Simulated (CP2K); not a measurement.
# GFN1-xTB run of C3H9OP (SMILES COCPC)

Aim: the energy difference between two shapes of C3H9OP at GFN1-xTB, from 2 runs. 

Program for the calculation: CP2K 2026.2.

4 further runs of the same task are left out: 2 that didn't finish, 2 set aside as unsound or not needed.

## (1) The structure to begin with

C3H9OP has 14 atoms, charge 0, and is taken as a singlet. SMILES: `COCPC`. The coordinates come from a GFN2-xTB relaxation. This is one conformer, not always the lowest.

Bond lengths: C1–O2 1.405 Å, O2–C3 1.399 Å, C3–P4 1.883 Å, P4–C5 1.851 Å, C1–H6 1.088 Å, C1–H7 1.097 Å, C1–H8 1.098 Å, C3–H9 1.104 Å, C3–H10 1.094 Å, P4–H11 1.400 Å, C5–H12 1.087 Å, C5–H13 1.089 Å, C5–H14 1.090 Å. Some angles: C1–O2–C3 113.4°, O2–C3–P4 113.1°, C3–P4–C5 96.5°, O2–C1–H6 106.5°, O2–C1–H7 111.0°, O2–C1–H8 111.0°, O2–C3–H9 111.0°, O2–C3–H10 106.2°, P4–C3–H9 107.9°, P4–C3–H10 109.8°.

## (2) The energy at GFN1-xTB

Contents of run.inp:

```
&GLOBAL
    PROJECT_NAME run
    RUN_TYPE ENERGY
    PRINT_LEVEL MEDIUM
&END GLOBAL
&FORCE_EVAL
    METHOD Quickstep
    &DFT
        &QS
            METHOD XTB
            EPS_DEFAULT 1.0E-10
            &XTB
                GFN_TYPE TBLITE
                &TBLITE
                    METHOD GFN1
                &END TBLITE
                CHECK_ATOMIC_CHARGES F
            &END XTB
        &END QS
        &POISSON
            PERIODIC NONE
            POISSON_SOLVER ANALYTIC
        &END POISSON
        &SCF
            SCF_GUESS ATOMIC
            EPS_SCF 1.0E-06
            MAX_SCF 150
            ADDED_MOS 4
            &DIAGONALIZATION
                ALGORITHM STANDARD
            &END DIAGONALIZATION
            &MIXING
                METHOD DIRECT_P_MIXING
                ALPHA 0.4
            &END MIXING
            &SMEAR ON
                METHOD FERMI_DIRAC
                ELECTRONIC_TEMPERATURE [K] 300
            &END SMEAR
        &END SCF
        &PRINT
            &MOMENTS
                PERIODIC F
                REFERENCE COM
                MAX_MOMENT 1
            &END MOMENTS
            &MO ON
                ENERGIES T
                OCCUPATION_NUMBERS T
                NDIGITS 6
                &EACH
                    QS_SCF 0
                &END EACH
                ADD_LAST NUMERIC
            &END MO
            &HIRSHFELD OFF
            &END HIRSHFELD
        &END PRINT
    &END DFT
    &SUBSYS
        &CELL
            ABC 17.3 15.3 16
            PERIODIC NONE
        &END CELL
        &COORD
            C      6.616765     8.607715     9.113120
            O      7.948995     8.789045     9.522420
            C      8.878415     8.589305     8.496360
            P      8.993355     6.793445     7.943190
            C     10.541455     6.978665     6.944980
            H      5.996225     8.792265     9.987560
            H      6.452645     7.585275     8.749800
            H      6.351525     9.312245     8.314260
            H      8.629155     9.201555     7.612270
            H      9.844655     8.918025     8.891370
            H      9.626725     6.361675     9.114580
            H     10.920105     5.987755     6.706270
            H     11.303775     7.543015     7.479870
            H     10.300645     7.487985     6.012440
        &END COORD
    &END SUBSYS
&END FORCE_EVAL
```

On the command line:

```console
$ OMP_NUM_THREADS=1 cp2k.psmp run.inp > run.out
```

Standard output, cut to the lines that bear on the results:

```text
CP2K| version string:                                       CP2K version 2026.2
[...]
 GLOBAL| Method name                                                        CP2K
[...]
 GLOBAL| Run type                                                         ENERGY
[...]
                             - Atoms:                                         14
[...]
                             - Spherical basis functions:                     43
[...]
 Number of electrons:                                                         32
[...]
  *** SCF run converged in    11 steps ***
[...]
  Fermi energy:                                                -0.23014593216279
[...]
 TB_DIPOLE| Moment [Debye]         -0.31998280      -0.43313257      -1.42981168
 TB_DIPOLE| Derivative [a.u.]       0.00000000       0.00000000       0.00000000
[...]
 ENERGY| Total FORCE_EVAL ( QS ) energy [hartree]            -18.513506062501936
[...]
```

Run time: 0.22 s. Hardware: 1 thread of Arm Neoverse V2, shared host.

## (3) The distorted shape at the same level

Contents of molecule.inp:

```
&global
   project_name molecule
   run_type ENERGY
   print_level MEDIUM
&end global

&force_eval
   method Quickstep
   &dft
      &qs
         method XTB
         eps_default 1.0E-10
         &xtb
            gfn_type TBLITE
            &tblite
               method GFN1
            &end tblite
            check_atomic_charges F
         &end xtb
      &end qs
      &poisson
         periodic NONE
         poisson_solver ANALYTIC
      &end poisson
      &scf
         scf_guess ATOMIC
         eps_scf 1.0E-06
         max_scf 150
         added_mos 4
         &diagonalization
            algorithm STANDARD
         &end diagonalization
         &mixing
            method DIRECT_P_MIXING
            alpha 0.4
         &end mixing
         &smear ON
            method FERMI_DIRAC
            electronic_temperature [K] 300
         &end smear
      &end scf
      &print
         &moments
            periodic F
            reference COM
            max_moment 1
         &end moments
         &mo ON
            energies T
            occupation_numbers T
            ndigits 6
            &each
               qs_scf 0
            &end each
            add_last NUMERIC
         &end mo
         &hirshfeld OFF
         &end hirshfeld
      &end print
   &end dft
   &subsys
      &cell
         abc 17.3 15.3 16
         periodic NONE
      &end cell
      &coord
         C      6.604696     8.620946     9.084462
         O      7.973378     8.812187     9.518984
         C      8.859912     8.620091     8.484875
         P      8.959555     6.779118     7.945935
         C     10.540872     7.002207     6.948416
         H      5.996919     8.832619    10.012072
         H      6.422190     7.604693     8.760039
         H      6.346866     9.317900     8.308682
         H      8.598434     9.200139     7.611487
         H      9.814864     8.896724     8.881369
         H      9.578786     6.366820     9.128547
         H     10.875990     5.982100     6.700527
         H     11.303082     7.579408     7.467111
         H     10.288438     7.513452     5.987928
      &end coord
   &end subsys
&end force_eval
```

On the command line:

```console
$ OMP_NUM_THREADS=1 cp2k.psmp -i molecule.inp -o molecule.out
```

Standard output, cut to the lines that bear on the results:

```text
CP2K| version string:                                       CP2K version 2026.2
[...]
 GLOBAL| Method name                                                        CP2K
[...]
 GLOBAL| Run type                                                         ENERGY
[...]
                             - Atoms:                                         14
[...]
                             - Spherical basis functions:                     43
[...]
 Number of electrons:                                                         32
[...]
  *** SCF run converged in    11 steps ***
[...]
  Fermi energy:                                                -0.23713416606499
[...]
 TB_DIPOLE| Moment [Debye]         -0.54679990      -0.40567588      -1.39662177
 TB_DIPOLE| Derivative [a.u.]       0.00000000       0.00000000       0.00000000
[...]
 ENERGY| Total FORCE_EVAL ( QS ) energy [hartree]            -18.507564760608080
[...]
```

Run time: 0.22 s. Hardware: 1 thread of Arm Neoverse V2, shared host.

## (4) Outcome

Level: GFN1-xTB.

| quantity | value |
| --- | --- |
| first shape: total energy | -18.51351 Eh |
| first shape: dipole moment (from atomic charges alone) | 1.53 D |
| first shape: HOMO energy | -10.98 eV |
| first shape: LUMO energy | -5.38 eV |
| first shape: HOMO–LUMO gap | 5.59 eV |
| distorted shape: total energy | -18.50756 Eh |
| distorted shape: dipole moment (from atomic charges alone) | 1.55 D |
| distorted shape: HOMO energy | -10.94 eV |
| distorted shape: LUMO energy | -5.57 eV |
| distorted shape: HOMO–LUMO gap | 5.37 eV |
| energy change with the atoms displaced | 0.162 eV |

In words: With the atoms displaced the energy rises by 0.16 eV (15.6 kJ/mol). The first shape isn't relaxed at this level, so the change isn't measured from a minimum. The dipole (first shape) comes from point charges on the atoms alone, without atomic dipoles, so it is partial. The dipole (distorted shape) comes from point charges on the atoms alone, without atomic dipoles, so it is partial.
